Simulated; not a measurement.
**Al2CdS4 (I-4, No. 82)**

These are PBEsol-D3(BJ) (PAW) values and carry that method's errors.

Settings: plane-wave cutoff 520 eV, 10×10×10 k mesh, Fermi–Dirac smearing 0.01 eV, scalar-relativistic PAW data made under PBE.

Cell (relaxed at this level):

```
Al2CdS4
1.0
   -2.71658     2.71658     5.01670
    2.71658    -2.71658     5.01670
    2.71658     2.71658    -5.01670
Al Cd S
2 1 4
Cartesian
  0.00000   0.00000   5.01670
  2.71658   0.00000   2.50835
  0.00000   0.00000   0.00000
  1.27141  -1.23006   6.40857
  1.44517   3.94664   1.39187
  1.48653   1.44517  -1.39187
  1.23006   1.27141   3.62483
```

| Property | Result |
|---|---|
| bulk modulus B0 | 45.0 GPa |
| band gap | 2.97 eV |

Note: the volume lies 7 % below that of the published cell; the bulk modulus comes from volumes at which shape and atoms were relaxed.

Spin–orbit coupling is not included.

The program is a quantum-chemistry and plane-wave code.
